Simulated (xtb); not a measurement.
# C2H3Cl2F (1,1-dichloro-2-fluoroethane): GFN0-xTB

Aim: the vertical singlet–triplet gap of C2H3Cl2F (1,1-dichloro-2-fluoroethane) at GFN0-xTB, from 2 runs. 

Program for the calculation: xtb 6.7.1.

9 further runs of the same task are left out: 9 set aside as unsound or not needed.

## Step 1: The molecule

C2H3Cl2F has 8 atoms, charge 0, and is taken as a singlet. SMILES: `FCC(Cl)Cl`. The shape is that of a GFN2-xTB optimisation. This is one conformer, not always the lowest.

Bond lengths: F1–C2 1.366 Å, C2–C3 1.522 Å, C3–Cl4 1.773 Å, C3–Cl5 1.780 Å, C2–H6 1.096 Å, C2–H7 1.094 Å, C3–H8 1.093 Å. Some angles: F1–C2–C3 109.7°, C2–C3–Cl4 108.9°, C2–C3–Cl5 110.9°, Cl4–C3–Cl5 109.9°, F1–C2–H6 107.2°, F1–C2–H7 107.7°, C3–C2–H6 110.1°, C3–C2–H7 111.4°, C2–C3–H8 111.3°, Cl4–C3–H8 108.3°.

## Step 2: Energy and gradient at GFN0-xTB

Contents of input.inp:

```
$chrg 0
$spin 0
$end
```

Contents of start.xyz:

```xyz
8
C2H3Cl2F
F     -0.700920     1.530320     0.682470
C      0.170020     0.479950     0.628520
C     -0.231470    -0.461460    -0.497500
Cl     0.678770    -1.974650    -0.334480
Cl     0.095660     0.272760    -2.085760
H      0.112440    -0.038200     1.592300
H      1.173260     0.887530     0.470720
H     -1.297750    -0.696240    -0.456280
```

On the command line:

```bash
xtb --grad --gfn 0 --json -I input.inp -P 1 -- start.xyz > xtb.out 2> xtb.err
```

What it wrote:

```text
* xtb version 6.7.1
[...]
          :  # basis functions                  38          :
[...]
          :  # electrons                        32          :
[...]
 Zeroth order Hamiltonian       ...        0 min,  0.000 sec ( 13.665%)
[...]
         ::                     SUMMARY                     ::
         :::::::::::::::::::::::::::::::::::::::::::::::::::::
         :: total energy             -18.320529980239 Eh    ::
         :: gradient norm              0.015452507059 Eh/a0 ::
         :: HOMO-LUMO gap              5.254392690312 eV    ::
         ::.................................................::
         :: H0 energy                -18.355812213151 Eh    ::
         :: repulsion energy           0.089302374270 Eh    ::
         :: electrostat energy        -0.039213270438 Eh    ::
         :: -> Gsolv                   0.000000000000 Eh    ::
         ::    -> Gsasa                0.000000000000 Eh    ::
         ::    -> Gshift               0.000000000000 Eh    ::
         :: dispersion energy         -0.002149559786 Eh    ::
         :: short-range corr.         -0.012657311133 Eh    ::
         :: add. restraining           0.000000000000 Eh    ::
         :: total charge               0.000000000000 e     ::
         :::::::::::::::::::::::::::::::::::::::::::::::::::::
[...]
        16        2.0000           -0.4240993             -11.5403 (HOMO)
        17                         -0.2310039              -6.2859 (LUMO)
[...]
     #   Z          covCN         q      C6AA      α(0)
     1   9 F        0.785    -0.213    11.424     3.893
     2   6 C        3.678     0.076    21.811     6.766
     3   6 C        3.677     0.109    21.230     6.676
     4  17 Cl       1.069    -0.155   102.025    15.441
     5  17 Cl       1.055    -0.132   101.296    15.385
     6   1 H        0.924     0.094     1.842     2.123
     7   1 H        0.924     0.109     1.702     2.040
     8   1 H        0.924     0.112     1.677     2.025
[...]
     #   Z sym  total        # sym  WBO       # sym  WBO       # sym  WBO
 ---------------------------------------------------------------------------
     1   9 F    0.996 --     2 C    0.898
     2   6 C    3.866 --     3 C    0.990     7 H    0.970     6 H    0.968
                             1 F    0.898
     3   6 C    3.856 --     2 C    0.990     8 H    0.963     4 Cl   0.950
                             5 Cl   0.941
     4  17 Cl   1.064 --     3 C    0.950
     5  17 Cl   1.051 --     3 C    0.941
     6   1 H    1.010 --     2 C    0.968
     7   1 H    1.010 --     2 C    0.970
     8   1 H    0.998 --     3 C    0.963
 ---------------------------------------------------------------------------
[...]
          | TOTAL ENERGY              -18.320529980239 Eh   |
          | GRADIENT NORM               0.015452507059 Eh/α |
          | HOMO-LUMO GAP               5.254392690312 eV   |
           -------------------------------------------------
[...]
```

Standard error:

```text
normal termination of xtb
```

Run time: 0.03 s. Hardware: 1 thread of Intel Xeon 6975P-C (Granite Rapids), shared host.

## Step 3: The triplet, same level

Contents of coord:

```
$coord angs
    -0.7009200     1.5303200     0.6824700  F
     0.1700200     0.4799500     0.6285200  C
    -0.2314700    -0.4614600    -0.4975000  C
     0.6787700    -1.9746500    -0.3344800  Cl
     0.0956600     0.2727600    -2.0857600  Cl
     0.1124400    -0.0382000     1.5923000  H
     1.1732600     0.8875300     0.4707200  H
    -1.2977500    -0.6962400    -0.4562800  H
$end
```

On the command line:

```bash
xtb coord --grad --json --uhf 2 --gfn 0 > run.log
```

What it wrote:

```text
* xtb version 6.7.1
[...]
          :  # basis functions                  38          :
[...]
          :  # electrons                        32          :
[...]
 Zeroth order Hamiltonian       ...        0 min,  0.000 sec ( 13.118%)
[...]
         ::                     SUMMARY                     ::
         :::::::::::::::::::::::::::::::::::::::::::::::::::::
         :: total energy             -18.127461465104 Eh    ::
         :: gradient norm              0.103422279614 Eh/a0 ::
         :: HOMO-LUMO gap              0.656142024935 eV    ::
         ::.................................................::
         :: H0 energy                -18.162743698017 Eh    ::
         :: repulsion energy           0.089302374270 Eh    ::
         :: electrostat energy        -0.039213270438 Eh    ::
         :: -> Gsolv                   0.000000000000 Eh    ::
         ::    -> Gsasa                0.000000000000 Eh    ::
         ::    -> Gshift               0.000000000000 Eh    ::
         :: dispersion energy         -0.002149559786 Eh    ::
         :: short-range corr.         -0.012657311133 Eh    ::
         :: add. restraining           0.000000000000 Eh    ::
         :: total charge               0.000000000000 e     ::
         :::::::::::::::::::::::::::::::::::::::::::::::::::::
[...]
        17        1.0000           -0.2310039              -6.2859 (HOMO)
        18        0.0000           -0.2068911              -5.6298 (LUMO)
[...]
     #   Z          covCN         q      C6AA      α(0)
     1   9 F        0.785    -0.213    11.424     3.893
     2   6 C        3.678     0.076    21.811     6.766
     3   6 C        3.677     0.109    21.230     6.676
     4  17 Cl       1.069    -0.155   102.025    15.441
     5  17 Cl       1.055    -0.132   101.296    15.385
     6   1 H        0.924     0.094     1.842     2.123
     7   1 H        0.924     0.109     1.702     2.040
     8   1 H        0.924     0.112     1.677     2.025
[...]
          | TOTAL ENERGY              -18.127461465104 Eh   |
          | GRADIENT NORM               0.103422279614 Eh/α |
          | HOMO-LUMO GAP               0.656142024935 eV   |
           -------------------------------------------------
[...]
```

Standard error:

```text
normal termination of xtb
```

Wall time 0.026 s (1 thread of Intel Xeon 6975P-C (Granite Rapids), shared host).

## Step 4: Summary of results

Level: GFN0-xTB.

| quantity | value |
| --- | --- |
| singlet: total energy | -18.32053 Eh |
| singlet: dipole moment | 1.67 D |
| singlet: HOMO energy | -11.54 eV |
| singlet: LUMO energy | -6.29 eV |
| singlet: HOMO–LUMO gap | 5.25 eV |
| singlet: dispersion energy | -5.64 kJ/mol |
| singlet: largest force on an atom | 0.516 eV/Å |
| singlet: mean polarisability (D4 model) | 54.3 bohr³ |
| triplet: total energy | -18.12746 Eh |
| triplet: dipole moment | 7.71 D |
| triplet: HOMO energy (partly filled) | -6.29 eV |
| triplet: LUMO energy | -5.63 eV |
| triplet: dispersion energy | -5.64 kJ/mol |
| triplet: largest force on an atom | 3.313 eV/Å |
| triplet: mean polarisability (D4 model) | 54.3 bohr³ |
| vertical energy of the triplet above the singlet | 5.254 eV |

**Reading.** The method runs without spin polarisation, so open shells lack the exchange term that lowers high spin: such gaps come out too high and can have the wrong sign. The largest force (singlet) is 0.52 eV/Å: the shape isn't a stationary point for this species at this level. At this shape the triplet lies 5.25 eV (121 kcal/mol) above the singlet.
